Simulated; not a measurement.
Results of r²SCAN (PAW) for SiSe2 (Ibam, No. 72).

Numerical settings: plane-wave cutoff 560 eV, 8×8×8 k mesh, Fermi–Dirac smearing 0.01 eV, scalar-relativistic PAW data made under PBE.

Computed at the level's own relaxed cell.

**Question.** Estimate the band gap and Γ–Γ gap that the calculation returns.

**Answer.** 
- band gap: 2.32 eV (on the SCF k mesh)
- Γ–Γ gap: 3.94 eV

Note: the volume lies 8 % above that of the published cell.

Spin–orbit coupling is not included.

The result took very roughly 10 core-minutes.

The program is a first-principles code.
